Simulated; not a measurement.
Rock-salt RbI, treated with PBEsol (PAW).

A relaxed, unreconstructed slab of the (110) face has 16 atoms, two equal faces of 37.604 Å² each and an energy of -85217.1710 eV. A bulk cell of 4 atoms with the same orientation and in-plane k mesh has -21304.4976 eV. Energies are extrapolated to zero smearing.

Run with plane-wave cutoff 500 eV, 4×6×1 k mesh (along the axes of the cell as run), gaussian smearing 0.02 eV, scalar-relativistic PAW data made under PBE.

Worked out: γ = (E_slab − N E_bulk per atom)/2A = [-85217.1710 − 16 × (-21304.4976/4)]/(2 × 37.604) = 0.0109 eV/Å². With 16.022 J/m² per eV/Å² this is 0.17 J/m², or 0.41 eV per surface cell and face.

The program is an electronic-structure code.
